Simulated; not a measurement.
Input (CCSD(T,core; 1s of Na to Cl frozen)/cc-pwCVTZ):

Input:
```yaml
crystal:
  periodic: [false, false, false]
  atoms:
    - {symbol: C, position_ang: [-0.00973717, 0.14109779, -1.26067338]}
    - {symbol: Si, position_ang: [0.00458397, -0.06712142, 0.56953855]}
    - {symbol: H, position_ang: [-0.92502358, 0.27576638, -1.82585964]}
    - {symbol: H, position_ang: [0.89715728, 0.17658197, -1.85330504]}
    - {symbol: H, position_ang: [-0.01250272, 1.24978383, 1.26161923]}
    - {symbol: H, position_ang: [-1.19315147, -0.82096845, 1.01280927]}
    - {symbol: H, position_ang: [1.22776798, -0.78805063, 0.99523664]}
basis:
  gaussian:
    orbitals: cc-pwCVTZ.json
magnetization: {spin_polarized: true, initial_magnetization: 1}
correlation: {method: ccsd_t, frozen_orbitals: {C: 0, H: 0, Si: 1}}
```

From its output:

```
integrals: 0.87 GiB planned
968 factors; integrals over basis functions are off by at most 9.2e-4 eV
mean field: 0.49 GiB planned
mean field evaluation 1: about -8969.7604 eV, gradient 1.4e1 eV
mean field evaluation 2: about -8969.7614 eV, gradient 1.4e1 eV
mean field evaluation 4: about -8971.4691 eV, gradient 1.9e0 eV
mean field evaluation 8: about -8971.5135 eV, gradient 1.3e-3 eV
mean field evaluation 16: about -8971.5121 eV, gradient 2.0e-1 eV
mean field -8971.51345936 eV, -329.6970385212 hartree, gradient 3.2e-6 eV, S^2 0.761275; 0 other end points of the search recorded, 0 dependent functions left out
1 core orbitals not correlated
reference -8971.51345936 eV, -329.6970385212 hartree; 12, 11 occupied and 159, 160 virtual orbitals, 968 factors
second order -15.79121150 eV of doubles, -0.00000000 eV of singles
Unfinished report: …
Error: with its amplitudes the run needs 2.19 GiB of memory by its plan, which may be too low or too high, and 2.13 GiB are given; with 4 as "diis_vectors", this plan would fit. The run may then fail to converge or may end on another solution, and other counts may fit too
```

The run stopped before the coupled-cluster iterations because the job was given less memory (2.13 GiB) than its plan needed (2.19 GiB). This is a limit of the job's memory allowance, not a failure of the method or the input.
